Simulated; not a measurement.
Bonds to the group Y in Y-Ge(OH)3. Gas-phase values, no solvent. Each species was relaxed from one start; no search for lower structures was made at this level. Strings in code marks are SMILES. Quantity: electronic energy of homolysis of the metal–ligand bond (relaxed doublet parts, no counterpoise, zero-point or spin–orbit term). Level 1: PBE-D3(BJ)/def2-TZVP // B3LYP-D3(BJ)/def2-SVP. Level 2: frozen-core CCSD(T)/def2-TZVPP // B3LYP-D3(BJ)/def2-SVP.

```
case                                                       level 1 (kcal/mol)  level 2 (kcal/mol)
---------------------------------------------------------  ------------------  ------------------
allyl: `C=C[CH2][Ge]([OH])([OH])[OH]`                                    62.1                72.5
isopropyl: `C[CH](C)[Ge]([OH])([OH])[OH]`                                72.8                83.5
2,2,2-trifluoroethyl: `[OH][Ge]([OH])([OH])[CH2]C(F)(F)F`                79.6                88.9
methyl: `[CH3][Ge]([OH])([OH])[OH]`                                      82.1            withheld
vinyl: `C=[CH][Ge]([OH])([OH])[OH]`                                      86.3                95.9
```

**Question.** Fit level 2 = a + b·x to the 4 complete rows by least squares, with x = level 1 in kcal/mol. Give a, b and the rms residual, and predict the withheld value.

**Answer.** Means of the 4 rows: x̄ = 75.2, ȳ = 85.2 kcal/mol. Σ(x − x̄)² = 319.94 and Σ(x − x̄)(y − ȳ) = 305.5, so b = 0.955 and a = ȳ − b·x̄ = 13.38 kcal/mol. The rms residual is 0.40 kcal/mol. At x = 82.1 the line gives 91.8 kcal/mol. The run for methyl: `[CH3][Ge]([OH])([OH])[OH]` gave 89.0 kcal/mol, so the line is off by 2.8 kcal/mol, more than twice the rms residual.

Codes: unnamed code.
